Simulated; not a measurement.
A run for the program: R-PBE/def2-TZVPPD on H2S (SMILES S) with ghost functions, monomers drawn apart or pushed together. Files ending in .json are basis or fitting sets from the Basis Set Exchange.

Input:
```yaml
crystal:
  periodic: [false, false, false]
  atoms:
    - {symbol: S, position_ang: [1.05382618, 0.47172316, 2.94346124]}
    - {symbol: H, position_ang: [0.22526901, 1.31427765, 3.58841513]}
    - {symbol: H, position_ang: [1.81799243, 1.47774048, 2.47832732]}
basis:
  gaussian:
    orbitals: def2-TZVPPD.json
    ghost_atoms:
      - {symbol: B, position_ang: [-0.44935254, -0.32521441, 0.66950254]}
      - {symbol: H, position_ang: [0.40567798, -0.88714144, 0.03847326]}
      - {symbol: H, position_ang: [-1.24783784, -1.05692590, 1.19111274]}
      - {symbol: H, position_ang: [-0.87943141, 0.69035951, 0.20214063]}
hamiltonian:
  xc: {name: PBE}
scf: {lower_state_search: off}
```

Program output:

```
WARN dft: RAYON_NUM_THREADS=2 ignored (pool sized by the plan → 2); use --threads N
Functional definition: PBE
these checks for a lower state are left out or cut short: stability, starts, cluster_reference, orbital_swaps, neighbouring_geometries, increment
integrals: 0.06 GiB planned
733 factors; their error is unknown
mean field: 0.53 GiB planned
mean field evaluation 1: about -10862.8051 eV, gradient 1.6e1 eV
mean field evaluation 2: about -10862.7246 eV, gradient 1.9e1 eV
mean field evaluation 4: about -10863.5940 eV, gradient 9.6e-1 eV
mean field evaluation 8: about -10863.5848 eV, gradient 1.9e-3 eV
mean field -10863.58475090 eV, -399.2293759934 hartree, gradient 4.8e-6 eV, S^2 0.000000; 0 other end points of the search recorded, 0 dependent functions left out
reference -10863.58480893 eV, -399.2293781258 hartree; 9, 9 occupied and 164, 164 virtual orbitals, 733 factors
Total energy: -10863.58480893 eV, -399.2293781258 hartree
Checks for a lower state left out: stability, starts, cluster_reference, orbital_swaps, neighbouring_geometries, increment
```

Self-consistency was reached.

Cost: around 1.5 core-seconds (rough).
